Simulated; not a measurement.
Gas-phase electronic energies from the program, PBE0-D4/def2-TZVP geometries. CCSD(T)/CBS adds triple-zeta CCSD(T) − MP2 to the extrapolated MP2 energy (def2 sets, frozen cores). This one scheme is used for every species, atoms too. DFT in def2-TZVPP. HSE06 is defined as in plane-wave codes. Open shells (•) are unrestricted, without spin–orbit coupling. Spin–orbit coupling would lower the free atoms: a little for C, F.

Consider the atomization: `C=C(C)F` → 3 C• + F• + 5 H•.

```
  species  HSE06 energy (Eh)
`C=C(C)F`         -216.98538
       C•          -37.80300
       F•          -99.67211
       H•           -0.50075
```

Task: Work out ΔE.

Result: ΔE = 5 × (-0.50075) + 3 × (-37.80300) + (-99.67211) − (-216.98538) = 1.40052 Eh = +38.11 eV. CCSD(T)/CBS gives +37.83 eV.

Largest T1 diagnostic among the species: 0.011.

In def2-TZVPP, CCSD(T) changes the Hartree–Fock value by +8.87 eV (the triples alone add +0.55 eV) and MP2 changes it by +9.51 eV; breaking electron pairs costs correlation energy, which Hartree–Fock lacks. At CCSD(T), def2-SVP lies −1.49 eV from the extrapolated value and def2-TZVPP −0.85 eV: correlation converges slowly with the basis, and small sets miss more of it in the bonded molecule than in its fragments. The D4 term adds +0.20 eV with B3LYP and +0.10 eV with PBE0; it sums over pairs of atoms, weighted by their polarisabilities, and B3LYP, whose exchange is more repulsive, gets the larger term.

B3LYP here is the variant with VWN-RPA as its local correlation; programs differ in this.

For atomizations the MP2-based limit and the directly extrapolated one differ by several kJ/mol either way, and by 10 to 25 for some Ge, Se and Sn compounds, so smaller differences from it don't rank the levels.

Wall-clock times of runs on species here (9 atoms): PBE0-D4/def2-TZVPP single point, 1.4 s; CCSD(T)/def2-SVP single point, 1.6 s; PBE0-D4/def2-TZVP relaxation, 11 s; CCSD(T)/def2-TZVPP single point, 37 s; PBE0-D4/def2-TZVP vibrational analysis, 53 s. They ran on 4 threads of Arm Neoverse V1. The hosts were shared with other jobs. The program was a development build.
